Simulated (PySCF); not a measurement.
One of the candidates below gave these computed data.

| technique | computed result |
| --- | --- |
| Rotational structure | rotational constants A, B, C: 5.783, 5.783, 2.892 GHz [GFN2-xTB] |
| 1H NMR | chemical shifts (computed TMS as zero) by class: 7.66 (6 H) ppm [GIAO PBE0/pcSseg-1] |
| Dipole | 0.00 D [PBE0/pcSseg-1] |
| 13C NMR | chemical shifts (computed TMS as zero) by class: 133.9 (6 C) ppm [GIAO PBE0/pcSseg-1] |

Gas-phase values; electronic properties from PySCF, density fitting. Levels stand in brackets. Isolated species at its GFN2-xTB geometry, gas phase. NMR classes are plain means over equivalent atoms (diastereotopic ones count apart unless rotation or inversion swaps them), as if these changed places fast.

Question: Which candidate is it?
A. `Sc1ccccc1`
B. `c1ccccc1`
C. `C=CCCC`
D. `N#C/C=C\C#N`

Answer: B. It is `c1ccccc1`. Numbering: `[cH:1]1[cH:2][cH:3][cH:4][cH:5][cH:6]1`. Its formula, C6H6, gives 4 degrees of unsaturation: 1 ring and 3 π bonds in the structure found (Kekulé form). 6 carbons fall into 1 class: aromatic CH carbon [C1/C2/C3/C4/C5/C6] (133.9 ppm, 6 C). All hydrogens form one class (7.66 ppm): aromatic hydrogen. The vanishing dipole is forced by symmetry. The optimised geometry has point group D6h and is an oblate symmetric top.

The others, at the same levels:
- `Sc1ccccc1` fails: it has 4 carbon classes against 1; its computed 13C shifts are 143.1 (1 C), 134.6 (2 C), 130.9 (2 C), 128.8 (1 C) ppm, 1H shifts are 7.46 (2 H), 7.32 (2 H), 7.24 (1 H), 3.60 (1 H) ppm and smallest rotational constant is 1.246 GHz (against 2.892 GHz).
- `C=CCCC` fails: it has 10 hydrogens where the 1H data count 6; its computed 13C shifts are 148.9 (1 C), 120.2 (1 C), 43.8 (1 C), 29.0 (1 C), 17.3 (1 C) ppm, 1H shifts are 6.20 (1 H), 5.37 (1 H), 5.20 (1 H), 2.02 (2 H), 1.36 (2 H), 1.07 (3 H) ppm and rotational constant A is 17.975 GHz (against 5.783 GHz).
- `N#C/C=C\C#N` fails: it has 2 hydrogens where the 1H data count 6; its computed 13C shifts are 126.0 (2 C), 119.3 (2 C) ppm, 1H shifts are 6.08 (2 H) ppm and rotational constant A is 7.543 GHz (against 5.783 GHz).

Each candidate is one conformer, not necessarily the lowest. The conformers computed, where there is a choice (atom-mapped SMILES and torsion angles):
- `[SH:1][c:2]1[cH:3][cH:4][cH:5][cH:6][cH:7]1`: H–S1–C2–C3 180°
- `[CH2:1]=[CH:2][CH2:3][CH2:4][CH3:5]`: C1–C2–C3–C4 118°, C2–C3–C4–C5 180°

Timing: 4 timed runs behind this (PBE0/pcSseg-1 NMR shielding; inputs of 8 to 15 atoms) took 7.3 to 12 s of wall time each, on one thread of Intel Xeon at 2.3 GHz (where recorded). Some hosts were shared with other jobs.
